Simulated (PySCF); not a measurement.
# CISD/SBKJC (core potential) run of SiH2 (SMILES [SiH2])

Aim: the energy change on altering one bond length of SiH2 at CISD/SBKJC (core potential), from 2 runs. The job is set up through a Python script.

Program for the calculation: PySCF 2.14.0.

8 further runs of the same task are left out: 8 set aside as unsound or not needed.

### Step 1. Starting point

The species is SiH2 (3 atoms), meant as a singlet with charge 0. SMILES: `[SiH2]`. The shape is that of a PBE0-D4/def2-TZVP optimisation.

Bond lengths: Si1–H2 1.525 Å, Si1–H3 1.525 Å. Angles: H2–Si1–H3 91.2°.

### Step 2. A single-point energy at CISD/SBKJC (core potential)

input.xyz

```xyz
3
H2Si
Si    -0.491200     0.468600    -0.213600
H      0.840300     0.578600     0.522500
H     -0.349100    -1.047200    -0.308900
```

calc.py

```python
from pyscf import gto, ci

mol = gto.M(
    atom='input.xyz',
    spin=0,
    verbose=4,
    ecp={'Si': 'sbkjc'},
    basis='sbkjc',
    max_memory=1860,
)

mf = mol.RHF()
mf.conv_tol = 1e-10
mf.kernel()
if not mf.converged:
    mf = mf.newton().run(mf.mo_coeff, mf.mo_occ)

cisd = ci.CISD(mf)
cisd.kernel()
e_tot = cisd.e_tot
print('E(%s) = %.9f' % ('CISD', e_tot))
```

Launch:

```
$ OMP_NUM_THREADS=1 python calc.py
```

Standard output:

```text
PySCF version 2.14.0

[INPUT] num. atoms = 3
[INPUT] num. electrons = 6
[INPUT] charge = 0
[INPUT] spin (= nelec alpha-beta = 2S) = 0
[INPUT] symmetry False subgroup None
[INPUT] Mole.unit = angstrom
[INPUT] Symbol           X                Y                Z      unit          X                Y                Z       unit  Magmom
[INPUT]  1 Si    -0.491200000000   0.468600000000  -0.213600000000 AA   -0.928233472386   0.885525661971  -0.403645500207 Bohr   0.0
[INPUT]  2 H      0.840300000000   0.578600000000   0.522500000000 AA    1.587936862472   1.093395535673   0.987381900085 Bohr   0.0
[INPUT]  3 H     -0.349100000000  -1.047200000000  -0.308900000000 AA   -0.659703390086  -1.978921197645  -0.583736399878 Bohr   0.0

nuclear repulsion = 3.01808854715527
number of shells = 8
number of NR pGTOs = 22
number of NR cGTOs = 12
basis = sbkjc
ecp = {'Si': 'sbkjc'}

******** <class 'pyscf.scf.hf.RHF'> ********
method = RHF
initial guess = minao
damping factor = 0
level_shift factor = 0
DIIS = <class 'pyscf.scf.diis.CDIIS'>
diis_start_cycle = 1
diis_space = 8
diis_damp = 0
SCF conv_tol = 1e-10
SCF conv_tol_grad = None
SCF max_cycles = 50
direct_scf = True
direct_scf_tol = 1e-13
Set gradient conv threshold to 1e-05
Initial guess from minao.
init E= -4.17084804939996
  HOMO = -0.150417708119939  LUMO = -0.0145857560993379  gap/eV = 3.69618
cycle= 1 E= -4.78704094902035  delta_E= -0.616  |g|= 0.117  |ddm|= 1.83
  HOMO = -0.35108432104728  LUMO = -0.0212744062988457  gap/eV = 8.97458
cycle= 2 E= -4.79740303879791  delta_E= -0.0104  |g|= 0.0239  |ddm|= 0.295
  HOMO = -0.331555361382667  LUMO = -0.00144956031038901  gap/eV = 8.98264
cycle= 3 E= -4.79780843688123  delta_E= -0.000405  |g|= 0.00449  |ddm|= 0.0602
  HOMO = -0.332397167138636  LUMO = -0.00195104748693087  gap/eV = 8.99190
cycle= 4 E= -4.79782678181252  delta_E= -1.83e-05  |g|= 0.000657  |ddm|= 0.0161
  HOMO = -0.332489278601826  LUMO = -0.00197739900771454  gap/eV = 8.99369
cycle= 5 E= -4.79782724120176  delta_E= -4.59e-07  |g|= 6.51e-05  |ddm|= 0.00318
  HOMO = -0.332492141404767  LUMO = -0.00197126219989818  gap/eV = 8.99393
cycle= 6 E= -4.79782724520835  delta_E= -4.01e-09  |g|= 3.82e-06  |ddm|= 0.000285
  HOMO = -0.332492048238178  LUMO = -0.00197184653612359  gap/eV = 8.99391
cycle= 7 E= -4.79782724521935  delta_E= -1.1e-11  |g|= 3.46e-07  |ddm|= 1.24e-05
  HOMO = -0.33249206469531  LUMO = -0.00197172421189751  gap/eV = 8.99392
Extra cycle  E= -4.79782724521946  delta_E= -1.14e-13  |g|= 9.9e-08  |ddm|= 1.09e-06
converged SCF energy = -4.79782724521946

******** <class 'pyscf.ci.cisd.RCISD'> ********
CISD nocc = 3, nmo = 12
max_cycle = 50
direct = 0
conv_tol = 1e-09
max_cycle = 50
max_space = 12
lindep = 0
nroots = 1
Init t2, MP2 energy = -0.0399605268096013
RCISD converged
E(RCISD) = -4.854695281670309  E_corr = -0.05686803645084861
E(CISD) = -4.854695282
```

Wall time 0.58 s (1 thread of Arm Neoverse V2, shared host); peak memory 0.12 GiB.

### Step 3. The distorted shape, same level

input.py

```python
from pyscf import gto, scf, ci

mol = gto.M(
    atom=[
    ('Si', (-0.604883, 1.681273, -0.137358)),
    ('H', (0.726617, 1.791273, 0.598742)),
    ('H', (-0.349100, -1.047200, -0.308900)),
],
    max_memory=1860,
    spin=0,
    verbose=3,
    basis='sbkjc',
    ecp={'Si': 'sbkjc'},
    charge=0,
)

myscf = scf.RHF(mol)
myscf.conv_tol = 1e-10
myscf.kernel()
if not myscf.converged:
    myscf = myscf.newton().run(myscf.mo_coeff, myscf.mo_occ)

cisd = ci.CISD(myscf)
cisd.kernel()
etot = cisd.e_tot
print(f'total energy: {etot:.8f} hartree')
```

Launch:

```
$ OMP_NUM_THREADS=1 python input.py
```

Standard output:

```text
converged SCF energy = -4.68531075055885
E(RCISD) = -4.777604754708559  E_corr = -0.09229400414971201
total energy: -4.77760475 hartree
```

Wall time 0.52 s (1 thread of Arm Neoverse V2, shared host); peak memory 0.12 GiB.

### Step 4. Outcome

Level: CISD/SBKJC (core potential).

| quantity | value |
| --- | --- |
| first shape: total energy | -4.85470 Eh |
| first shape: dipole moment (Hartree–Fock density) | 1.11 D |
| first shape: HOMO energy (Hartree–Fock orbitals) | -9.05 eV |
| first shape: LUMO energy (Hartree–Fock orbitals) | -0.05 eV |
| first shape: HOMO–LUMO gap (Hartree–Fock orbitals) | 8.99 eV |
| first shape: correlation energy | -56.9 mEh |
| distorted shape: total energy | -4.77760 Eh |
| distorted shape: dipole moment (Hartree–Fock density) | 2.60 D |
| distorted shape: HOMO energy (Hartree–Fock orbitals) | -8.06 eV |
| distorted shape: LUMO energy (Hartree–Fock orbitals) | -0.70 eV |
| distorted shape: HOMO–LUMO gap (Hartree–Fock orbitals) | 7.36 eV |
| distorted shape: correlation energy | -92.3 mEh |
| energy change with the Si1–H3 bond stretched from 1.525 to 2.746 Å | 2.098 eV |

**Reading.** One bond (distorted shape) is far stretched, which a spin-restricted single reference describes badly; a broken-symmetry solution may lie lower. With the Si1–H3 bond stretched from 1.525 to 2.746 Å the energy rises by 2.10 eV (48 kcal/mol). The first shape isn't relaxed at this level, so the change isn't measured from a minimum. A restricted reference can't describe the breaking bond well at this length.
